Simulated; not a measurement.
Relaxation of CH4 (start shape: seesaw). Method: Hartree-Fock/def2-TZVP, restricted as run.

Input:
```yaml
crystal:
  periodic: [false, false, false]
  atoms:
    - { symbol: C, position_ang: [-0.1069, -0.1851, 0.0] }
    - { symbol: H, position_ang: [-0.1069, -0.1851, 1.0686] }
    - { symbol: H, position_ang: [-0.1069, -0.1851, -1.0686] }
    - { symbol: H, position_ang: [0.9617, -0.1851, 0.0] }
    - { symbol: H, position_ang: [-0.6412, 0.7404, 0.0] }
basis:
  gaussian: { orbitals: def2-TZVP }
hamiltonian:
  xc: hf
magnetization:
  spin_polarized: false
relax:
  f_tol: 0.004
  max_steps: 150
  escape_saddle: false
```

Output:

```
[...]
integrals: 0.00 GiB planned
409 factors; their error is unknown
mean field: 0.06 GiB planned
mean field evaluation 1: about -1089.3105 eV, gradient 2.5e1 eV
mean field evaluation 2: about -1090.5765 eV, gradient 1.0e1 eV
mean field evaluation 4: about -1090.8525 eV, gradient 5.5e-1 eV
mean field evaluation 8: about -1090.8749 eV, gradient 1.1e-3 eV
mean field -1090.87487397 eV, -40.0889121969 hartree, gradient 1.5e-5 eV, S^2 0.000000; 0 other end points of the search recorded, 0 dependent functions left out
the calculation of the forces begins
reference -1090.87487397 eV, -40.0889121969 hartree; 5, 5 occupied and 50, 50 virtual orbitals, 409 factors
relax step   1: F+E_penalty+E_count = -1090.87487397 eV  Δ(F+E_penalty+E_count) = +0.000e0 eV  max|allowed force component| = 3.391e0 eV/Å  Δτ_max = 0.0000 Å  (29 SCF iters, accepted)
these checks for a lower state are left out or cut short: starts, cluster_reference, orbital_swaps, neighbouring_geometries, increment
integrals: 0.00 GiB planned
409 factors; their error is unknown
mean field: 0.06 GiB planned
mean field evaluation 16: about -1092.9167 eV, gradient 1.8e-1 eV
mean field -1092.91676964 eV, -40.1639504786 hartree, gradient 5.5e-6 eV, S^2 0.000000; 0 other end points of the search recorded, 0 dependent functions left out
the calculation of the forces begins
reference -1092.91676964 eV, -40.1639504786 hartree; 5, 5 occupied and 50, 50 virtual orbitals, 409 factors
relax step   2: F+E_penalty+E_count = -1092.91676964 eV  Δ(F+E_penalty+E_count) = -2.042e0 eV  max|allowed force component| = 3.657e0 eV/Å  Δτ_max = 0.1950 Å  (30 SCF iters, accepted)
these checks for a lower state are left out or cut short: starts, cluster_reference, orbital_swaps, neighbouring_geometries, increment
integrals: 0.00 GiB planned
409 factors; their error is unknown
mean field: 0.06 GiB planned
mean field -1094.03841522 eV, -40.2051701934 hartree, gradient 1.9e-5 eV, S^2 0.000000; 0 other end points of the search recorded, 0 dependent functions left out
the calculation of the forces begins
reference -1094.03841522 eV, -40.2051701934 hartree; 5, 5 occupied and 50, 50 virtual orbitals, 409 factors
relax step   3: F+E_penalty+E_count = -1094.03841522 eV  Δ(F+E_penalty+E_count) = -1.122e0 eV  max|allowed force component| = 1.401e0 eV/Å  Δτ_max = 0.2000 Å  (28 SCF iters, accepted)
these checks for a lower state are left out or cut short: starts, cluster_reference, orbital_swaps, neighbouring_geometries, increment
integrals: 0.00 GiB planned
409 factors; their error is unknown
mean field: 0.06 GiB planned
mean field evaluation 32: about -1094.2368 eV, gradient 6.8e-5 eV
mean field -1094.23676097 eV, -40.2124592653 hartree, gradient 1.6e-5 eV, S^2 0.000000; 0 other end points of the search recorded, 0 dependent functions left out
the calculation of the forces begins
reference -1094.23676097 eV, -40.2124592653 hartree; 5, 5 occupied and 50, 50 virtual orbitals, 409 factors
relax step   4: F+E_penalty+E_count = -1094.23676097 eV  Δ(F+E_penalty+E_count) = -1.983e-1 eV  max|allowed force component| = 7.040e-1 eV/Å  Δτ_max = 0.1138 Å  (24 SCF iters, accepted)
these checks for a lower state are left out or cut short: starts, cluster_reference, orbital_swaps, neighbouring_geometries, increment
integrals: 0.00 GiB planned
409 factors; their error is unknown
mean field: 0.06 GiB planned
mean field -1094.25421989 eV, -40.2131008689 hartree, gradient 1.6e-5 eV, S^2 0.000000; 0 other end points of the search recorded, 0 dependent functions left out
the calculation of the forces begins
reference -1094.25421989 eV, -40.2131008689 hartree; 5, 5 occupied and 50, 50 virtual orbitals, 409 factors
relax step   5: F+E_penalty+E_count = -1094.25421989 eV  Δ(F+E_penalty+E_count) = -1.746e-2 eV  max|allowed force component| = 2.292e-2 eV/Å  Δτ_max = 0.0219 Å  (24 SCF iters, accepted)
these checks for a lower state are left out or cut short: starts, cluster_reference, orbital_swaps, neighbouring_geometries, increment
integrals: 0.00 GiB planned
409 factors; their error is unknown
mean field: 0.06 GiB planned
mean field -1094.25428470 eV, -40.2131032507 hartree, gradient 1.6e-5 eV, S^2 0.000000; 0 other end points of the search recorded, 0 dependent functions left out
the calculation of the forces begins
reference -1094.25428470 eV, -40.2131032507 hartree; 5, 5 occupied and 50, 50 virtual orbitals, 409 factors
relax step   6: F+E_penalty+E_count = -1094.25428470 eV  Δ(F+E_penalty+E_count) = -6.481e-5 eV  max|allowed force component| = 1.081e-3 eV/Å  Δτ_max = 0.0015 Å  (25 SCF iters, accepted)
integrals: 0.00 GiB planned
409 factors; their error is unknown
mean field: 0.06 GiB planned
mean field evaluation 64: about -1094.2543 eV, gradient 4.9e-5 eV
mean field -1094.25428470 eV, -40.2131032507 hartree, gradient 1.6e-5 eV, S^2 0.000000; 1 other end points of the search recorded, 0 dependent functions left out
the calculation of the forces begins
reference -1094.25428470 eV, -40.2131032507 hartree; 5, 5 occupied and 50, 50 virtual orbitals, 409 factors
Total energy: -1094.25428470 eV, -40.2131032507 hartree
Atom 0 at    -0.000043    -0.000004     0.000000 Å, force     0.000291     0.000459     0.000000 eV/Å
Atom 1 at    -0.312593    -0.541342     0.884054 Å, force    -0.000535    -0.000926     0.001081 eV/Å
Atom 2 at    -0.312593    -0.541342    -0.884054 Å, force    -0.000535    -0.000926    -0.001081 eV/Å
Atom 3 at     1.078128     0.099305    -0.000000 Å, force     0.001011     0.000328    -0.000000 eV/Å
Atom 4 at    -0.453099     0.983384    -0.000000 Å, force    -0.000233     0.001065    -0.000000 eV/Å
Dipole moment:    -0.000001    -0.000002     0.000000 e Å
```

Vibrations at the relaxed geometry, end of the output:

```
integrals: 0.00 GiB planned
409 factors; their error is unknown
mean field: 0.06 GiB planned
mean field -1094.25426804 eV, -40.2131026384 hartree, gradient 2.4e-6 eV, S^2 0.000000; 0 other end points of the search recorded, 0 dependent functions left out
the calculation of the forces begins
reference -1094.25426804 eV, -40.2131026384 hartree; 5, 5 occupied and 50, 50 virtual orbitals, 409 factors
Total energy: -1094.25428470 eV, -40.2131032507 hartree
Atom 0 at    -0.000043    -0.000004     0.000000 Å, force     0.000273     0.000473    -0.000000 eV/Å
Atom 1 at    -0.312593    -0.541342     0.884054 Å, force    -0.000535    -0.000927     0.001082 eV/Å
Atom 2 at    -0.312593    -0.541342    -0.884054 Å, force    -0.000535    -0.000927    -0.001082 eV/Å
Atom 3 at     1.078128     0.099305     0.000000 Å, force     0.001024     0.000329     0.000000 eV/Å
Atom 4 at    -0.453099     0.983384     0.000000 Å, force    -0.000227     0.001051     0.000000 eV/Å
Dipole moment:    -0.000001    -0.000002     0.000000 e Å
Vibrations: 1452.93 1452.93 1452.96 1664.21 1664.23 3151.78 3249.90 3249.93 3249.99 cm⁻¹, zero-point energy 1.276347 eV
```

Outcome: the intended bonds are there, in a shape that is tetrahedral; minimum. Bonds are judged by distance (1.2 times the sum of covalent radii, 1.32 for bridging hydrogen, 1.5 where pieces are held stiffly; atoms across a flat four-ring of two O, N, S or halogen bridges, and doubly bridged s-block atoms, are not joined).
